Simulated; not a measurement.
System: 1T (CdI2-type) HfSe2. Method: LDA (PAW).

Numerical settings: plane-wave cutoff 520 eV, 12×12×6 k mesh (along the axes of the cell as run), Fermi–Dirac smearing 0.01 eV, scalar-relativistic PAW data made under PBE.

The volume scan:

```json
[
 {"V (Å³/atom)": "22.328", "E − E_lowest (meV/atom)": "4.24"},
 {"V (Å³/atom)": "22.793", "E − E_lowest (meV/atom)": "0.99"},
 {"V (Å³/atom)": "23.258", "E − E_lowest (meV/atom)": "0.00"},
 {"V (Å³/atom)": "23.723", "E − E_lowest (meV/atom)": "0.84"},
 {"V (Å³/atom)": "24.188", "E − E_lowest (meV/atom)": "3.18"}
]
```

**Question.** Estimate the bulk modulus and its pressure derivative from these points.

**Answer.** V0 = 23.261 Å³/atom, B0 = 31.6 GPa, B′ = 9.4 (fit to the energies at full precision).

Shape and atoms are relaxed at each volume.

Note: the bulk modulus comes from volumes at which shape and atoms were relaxed.

Spin–orbit coupling is not included.

The computed numbers hold no vibrational or temperature effects.
